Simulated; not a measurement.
**Nudged elastic band run: BH₇NP**

The input (input.yaml):

```yaml
crystal:
  periodic: [false, false, false]
  atoms:
    - { symbol: B, position_ang: [0.082327, -0.609295, 0.065103] }
    - { symbol: "N", position_ang: [0.059631, -0.682577, 1.457986] }
    - { symbol: H, position_ang: [-0.794875, -0.691358, 1.998658] }
    - { symbol: H, position_ang: [0.8956, -0.738596, 2.024194] }
    - { symbol: H, position_ang: [1.141129, -0.620772, -0.498147] }
    - { symbol: H, position_ang: [-0.962959, -0.545724, -0.523542] }
    - { symbol: P, position_ang: [-0.193468, 2.863458, 1.118047] }
    - { symbol: H, position_ang: [-1.479128, 2.277231, 0.9524] }
    - { symbol: H, position_ang: [-0.734712, 4.14087, 1.449575] }
    - { symbol: H, position_ang: [-0.104246, 2.465064, 2.482326] }
basis:
  gaussian: { orbitals: "6-31G*" }
hamiltonian:
  xc: r2scan
neb:
  order_check: false
  images: 7
  f_tol: 0.03
  max_iterations: 60
  final_atoms:
    - { symbol: B, position_ang: [-0.16941219, 0.44678477, 0.25623163] }
    - { symbol: "N", position_ang: [-0.10078327, -0.00728051, 1.84032814] }
    - { symbol: H, position_ang: [0.00536058, -1.01983223, 1.94255357] }
    - { symbol: H, position_ang: [0.68627057, 0.44133055, 2.31255425] }
    - { symbol: H, position_ang: [0.8903524, 0.10553373, -0.22008811] }
    - { symbol: H, position_ang: [-1.11802619, -0.14710607, -0.20609059] }
    - { symbol: P, position_ang: [-0.41895775, 2.39174769, 0.12869705] }
    - { symbol: H, position_ang: [-1.49053242, 2.55291083, 1.06829653] }
    - { symbol: H, position_ang: [0.57486423, 2.82176358, 1.06915423] }
    - { symbol: H, position_ang: [-0.94983697, 0.27244865, 2.33496331] }
  initial_path:
    images:
      - { positions_ang: [[0.082327, -0.609295, 0.065103], [0.059631, -0.682577, 1.457986], [-0.794875, -0.691358, 1.998658], [0.8956, -0.738596, 2.024194], [1.141129, -0.620772, -0.498147], [-0.962959, -0.545724, -0.523542], [-0.193468, 2.863458, 1.118047], [-1.479128, 2.277231, 0.9524], [-0.734712, 4.14087, 1.449575], [-0.104246, 2.465064, 2.482326]] }
      - { positions_ang: [[0.05950134, -0.46854489, 0.05742609], [0.0496523, -0.50145468, 1.57652197], [-0.80784266, -0.57142302, 2.12090518], [0.89724626, -0.4677838, 2.12698279], [1.10894212, -0.48196177, -0.51757593], [-0.98429496, -0.42986883, -0.52863842], [-0.21840187, 2.66271824, 0.9981604], [-1.51460665, 2.32405155, 0.79893459], [-0.56703081, 3.6527704, 1.59567176], [-0.11386606, 2.1397978, 2.29821158]] }
      - { positions_ang: [[0.03667569, -0.32779477, 0.04974917], [0.03967359, -0.32033235, 1.69505794], [-0.82081032, -0.45148804, 2.24315235], [0.89889251, -0.1969716, 2.22977157], [1.07675523, -0.34315155, -0.53700486], [-1.00563092, -0.31401366, -0.53373485], [-0.24333574, 2.46197849, 0.87827381], [-1.5500853, 2.3708721, 0.64546918], [-0.39934963, 3.1646708, 1.74176851], [-0.12348612, 1.8145316, 2.11409716]] }
      - { positions_ang: [[0.01385003, -0.18704466, 0.04207226], [0.02969489, -0.13921003, 1.8135939], [-0.83377797, -0.33155306, 2.36539953], [0.90053877, 0.07384059, 2.33256036], [1.04456835, -0.20434132, -0.55643379], [-1.02696689, -0.19815849, -0.53883127], [-0.26826962, 2.26123873, 0.75838721], [-1.58556395, 2.41769265, 0.49200378], [-0.23166844, 2.6765712, 1.88786527], [-0.13310618, 1.4892654, 1.92998274]] }
      - { positions_ang: [[-0.00897562, -0.04629455, 0.03439535], [0.01971619, 0.04191229, 1.93212987], [-0.84674563, -0.21161808, 2.48764671], [0.90218502, 0.34465279, 2.43534915], [1.01238147, -0.0655311, -0.57586271], [-1.04830285, -0.08230333, -0.54392769], [-0.29320349, 2.06049897, 0.63850061], [-1.6210426, 2.4645132, 0.33853837], [-0.06398725, 2.18847159, 2.03396203], [-0.14272624, 1.1639992, 1.74586833]] }
      - { positions_ang: [[-0.04908476, 0.07697528, 0.08985442], [-0.01040868, 0.02961409, 1.90917944], [-0.63371908, -0.41367162, 2.35137342], [0.84820641, 0.36882223, 2.40465042], [0.9818742, -0.02276489, -0.48691906], [-1.06573368, -0.09850401, -0.45946842], [-0.32464205, 2.14331115, 0.51104972], [-1.58841505, 2.48661261, 0.52097791], [0.09572562, 2.34679459, 1.79276008], [-0.34450392, 0.94111156, 1.89314207]] }
      - { positions_ang: [[-0.0891939, 0.20024511, 0.14531349], [-0.04053354, 0.01731589, 1.88622901], [-0.42069253, -0.61572515, 2.21510014], [0.7942278, 0.39299167, 2.3739517], [0.95136693, 0.02000131, -0.39797541], [-1.08316452, -0.1147047, -0.37500914], [-0.35608062, 2.22612333, 0.38359883], [-1.55578751, 2.50871202, 0.70341745], [0.25543849, 2.50511759, 1.55155813], [-0.5462816, 0.71822392, 2.04041582]] }
      - { positions_ang: [[-0.12930305, 0.32351494, 0.20077256], [-0.07065841, 0.00501769, 1.86327857], [-0.20766597, -0.81777869, 2.07882685], [0.74024918, 0.41716111, 2.34325297], [0.92085967, 0.06276752, -0.30903176], [-1.10059535, -0.13090538, -0.29054987], [-0.38751918, 2.30893551, 0.25614794], [-1.52315997, 2.53081143, 0.88585699], [0.41515136, 2.66344059, 1.31035618], [-0.74805928, 0.49533629, 2.18768957]] }
      - { positions_ang: [[-0.16941219, 0.44678477, 0.25623163], [-0.10078327, -0.00728051, 1.84032814], [0.00536058, -1.01983223, 1.94255357], [0.68627057, 0.44133055, 2.31255425], [0.8903524, 0.10553373, -0.22008811], [-1.11802619, -0.14710607, -0.20609059], [-0.41895775, 2.39174769, 0.12869705], [-1.49053242, 2.55291083, 1.06829653], [0.57486423, 2.82176358, 1.06915423], [-0.94983697, 0.27244865, 2.33496331]] }
```

Command:

```bash
$ dft run input.yaml --threads 1 --pin off --max-ram 2048MiB --backend cpu --events-out ev --progress --plain --runs-dir out
```

Output, in part (warnings, iteration lines, the closing report on the highest movable image, with atoms numbered from 0):

```
NEB end point (image 0): max|allowed force component| = 2.584e-2 eV/Å (the criterion of neb.relax_end_points is 1.000e-2)
NEB end point (image 8): max|allowed force component| = 3.992e-3 eV/Å (the criterion of neb.relax_end_points is 1.000e-2)
NEB iter   1: max|band force component| = 1.539e1 eV/Å  barrier→ = 5.8473 eV  barrier← = 5.9221 eV  Δτ_max = 0.1988 Å  (233 SCF iters)
NEB iter   2: max|band force component| = 4.415e0 eV/Å  barrier→ = 3.6827 eV  barrier← = 3.7575 eV  Δτ_max = 0.2000 Å  (220 SCF iters)
NEB iter   3: max|band force component| = 2.036e0 eV/Å  barrier→ = 2.0072 eV  barrier← = 2.0819 eV  Δτ_max = 0.2000 Å  (206 SCF iters)
NEB iter   4: max|band force component| = 3.418e0 eV/Å  barrier→ = 1.8194 eV  barrier← = 1.8941 eV  Δτ_max = 0.1016 Å  (195 SCF iters)
NEB iter   5: max|band force component| = 1.161e0 eV/Å  barrier→ = 1.9229 eV  barrier← = 1.9977 eV  Δτ_max = 0.1912 Å  (193 SCF iters)
NEB iter   6: max|band force component| = 1.649e0 eV/Å  barrier→ = 2.3175 eV  barrier← = 2.3923 eV  Δτ_max = 0.1000 Å  (194 SCF iters)
NEB iter   7: max|band force component| = 1.109e0 eV/Å  barrier→ = 2.2429 eV  barrier← = 2.3177 eV  Δτ_max = 0.1029 Å  (196 SCF iters)
NEB iter   8: max|band force component| = 1.685e0 eV/Å  barrier→ = 2.2829 eV  barrier← = 2.3577 eV  Δτ_max = 0.0508 Å  (195 SCF iters)
NEB iter   9: max|band force component| = 2.126e0 eV/Å  barrier→ = 2.0920 eV  barrier← = 2.1668 eV  Δτ_max = 0.0500 Å  (188 SCF iters)
NEB iter  10: max|band force component| = 2.291e0 eV/Å  barrier→ = 1.8508 eV  barrier← = 1.9256 eV  Δτ_max = 0.0976 Å  (194 SCF iters)
NEB iter  11: max|band force component| = 2.104e0 eV/Å  barrier→ = 1.3474 eV  barrier← = 1.4222 eV  Δτ_max = 0.0966 Å  (198 SCF iters)
NEB iter  12: max|band force component| = 1.214e0 eV/Å  barrier→ = 1.3150 eV  barrier← = 1.3898 eV  Δτ_max = 0.2000 Å  (195 SCF iters)
NEB iter  13: max|band force component| = 1.190e0 eV/Å  barrier→ = 1.9288 eV  barrier← = 2.0036 eV  Δτ_max = 0.1969 Å  (190 SCF iters)
NEB iter  14: max|band force component| = 1.418e0 eV/Å  barrier→ = 2.2114 eV  barrier← = 2.2862 eV  Δτ_max = 0.1010 Å  (198 SCF iters)
NEB iter  15: max|band force component| = 1.240e0 eV/Å  barrier→ = 2.0811 eV  barrier← = 2.1559 eV  Δτ_max = 0.1024 Å  (192 SCF iters)
NEB iter  16: max|band force component| = 1.780e0 eV/Å  barrier→ = 2.0133 eV  barrier← = 2.0880 eV  Δτ_max = 0.0457 Å  (197 SCF iters)
NEB iter  17: max|band force component| = 1.721e0 eV/Å  barrier→ = 1.8630 eV  barrier← = 1.9378 eV  Δτ_max = 0.0989 Å  (189 SCF iters)
NEB iter  18: max|band force component| = 1.550e0 eV/Å  barrier→ = 1.5530 eV  barrier← = 1.6277 eV  Δτ_max = 0.2000 Å  (194 SCF iters)
NEB iter  19: max|band force component| = 2.246e0 eV/Å  barrier→ = 1.2541 eV  barrier← = 1.3289 eV  Δτ_max = 0.0996 Å  (195 SCF iters)
NEB iter  20: max|band force component| = 5.134e-1 eV/Å  barrier→ = 0.8742 eV  barrier← = 0.9490 eV  Δτ_max = 0.1275 Å  (183 SCF iters)
NEB iter  21: max|band force component| = 5.201e-1 eV/Å  barrier→ = 0.8576 eV  barrier← = 0.9324 eV  Δτ_max = 0.0640 Å  (188 SCF iters)
NEB iter  22: max|band force component| = 1.316e0 eV/Å  barrier→ = 0.7899 eV  barrier← = 0.8647 eV  CI = image 6  Δτ_max = 0.1280 Å  (188 SCF iters)
NEB iter  23: max|band force component| = 1.058e0 eV/Å  barrier→ = 0.9429 eV  barrier← = 1.0177 eV  CI = image 6  Δτ_max = 0.1995 Å  (187 SCF iters)
NEB iter  24: max|band force component| = 1.095e0 eV/Å  barrier→ = 1.2741 eV  barrier← = 1.3489 eV  CI = image 6  Δτ_max = 0.2000 Å  (188 SCF iters)
NEB iter  25: max|band force component| = 6.346e-1 eV/Å  barrier→ = 1.5761 eV  barrier← = 1.6508 eV  CI = image 6  Δτ_max = 0.1665 Å  (188 SCF iters)
NEB iter  26: max|band force component| = 7.213e-1 eV/Å  barrier→ = 1.7218 eV  barrier← = 1.7966 eV  CI = image 6  Δτ_max = 0.0465 Å  (184 SCF iters)
NEB iter  27: max|band force component| = 3.905e-1 eV/Å  barrier→ = 1.6892 eV  barrier← = 1.7640 eV  CI = image 6  Δτ_max = 0.0803 Å  (186 SCF iters)
NEB iter  28: max|band force component| = 1.884e-1 eV/Å  barrier→ = 1.6634 eV  barrier← = 1.7382 eV  CI = image 6  Δτ_max = 0.1087 Å  (182 SCF iters)
NEB iter  29: max|band force component| = 1.152e-1 eV/Å  barrier→ = 1.6512 eV  barrier← = 1.7260 eV  CI = image 6  Δτ_max = 0.0823 Å  (195 SCF iters)
NEB iter  30: max|band force component| = 1.045e-1 eV/Å  barrier→ = 1.6479 eV  barrier← = 1.7227 eV  CI = image 6  Δτ_max = 0.0728 Å  (189 SCF iters)
NEB iter  31: max|band force component| = 1.456e-1 eV/Å  barrier→ = 1.6467 eV  barrier← = 1.7215 eV  CI = image 6  Δτ_max = 0.0365 Å  (182 SCF iters)
NEB iter  32: max|band force component| = 1.251e-1 eV/Å  barrier→ = 1.6461 eV  barrier← = 1.7209 eV  CI = image 6  Δτ_max = 0.0152 Å  (187 SCF iters)
NEB iter  33: max|band force component| = 5.066e-2 eV/Å  barrier→ = 1.6458 eV  barrier← = 1.7206 eV  CI = image 6  Δτ_max = 0.0161 Å  (184 SCF iters)
NEB iter  34: max|band force component| = 3.401e-2 eV/Å  barrier→ = 1.6458 eV  barrier← = 1.7206 eV  CI = image 6  Δτ_max = 0.0221 Å  (161 SCF iters)
NEB iter  35: max|band force component| = 1.979e-2 eV/Å  barrier→ = 1.6458 eV  barrier← = 1.7206 eV  CI = image 6  Δτ_max = 0.0000 Å  (351 SCF iters)
Total energy: -11564.83132133 eV, -424.9997121348 hartree
Atom 0 at     0.017466     0.175924     0.380453 Å, force     0.005027     0.002317    -0.008069 eV/Å
Atom 1 at    -0.032614    -0.218254     1.871815 Å, force     0.002355     0.007509     0.009270 eV/Å
Atom 2 at    -0.797127    -0.788526     2.210271 Å, force    -0.001346    -0.000164     0.000620 eV/Å
Atom 3 at     0.831902    -0.360701     2.378435 Å, force     0.000084    -0.004647    -0.003248 eV/Å
Atom 4 at     1.121267     0.259770    -0.084285 Å, force    -0.001352    -0.000229     0.000274 eV/Å
Atom 5 at    -0.880061    -0.259109    -0.287637 Å, force    -0.000312     0.000081     0.000515 eV/Å
Atom 6 at    -0.533884     2.329134     0.310725 Å, force     0.000933    -0.002953    -0.001744 eV/Å
Atom 7 at    -1.752487     2.536226     1.019949 Å, force    -0.001885     0.000424     0.000571 eV/Å
Atom 8 at     0.276687     3.063015     1.224672 Å, force     0.001306    -0.000374     0.001561 eV/Å
Atom 9 at    -0.341849     1.120822     1.502202 Å, force    -0.004809    -0.001963     0.000250 eV/Å
Dipole moment:    -0.006292    -0.224565     0.636118 e Å
```

The forces met the threshold. Neighbouring images differ by up to 1.6 eV, so the band resolves the path poorly. A vibrational analysis at the climbing image gives one clearly imaginary mode, 1234i cm⁻¹: a first-order saddle point. The orbitals stay closed-shell, which can raise the energy where a bond breaks towards radicals; this wasn't checked here.

Final band (atoms are numbered from 1 in the order of the input):

```csv
image,path coordinate (Å),energy (eV),P7–H10 (Å),B1–P7 (Å),N2–H10 (Å)
0,0.00,0.00,1.42,3.64,3.31
1,1.13,0.02,1.42,3.86,3.15
2,2.26,0.02,1.42,4.07,3.17
3,3.38,0.02,1.42,4.07,3.29
4,4.51,0.03,1.42,3.81,2.89
5,5.64,0.25,1.42,3.05,2.28
6,6.76,1.65,1.71,2.22,1.42
7,7.93,0.02,2.79,1.97,1.02
8,9.10,-0.07,3.10,1.97,1.02
```

Time of the run: 13 min on 1 thread of Arm Neoverse V1, on a shared host, peak memory 0.14 GiB.
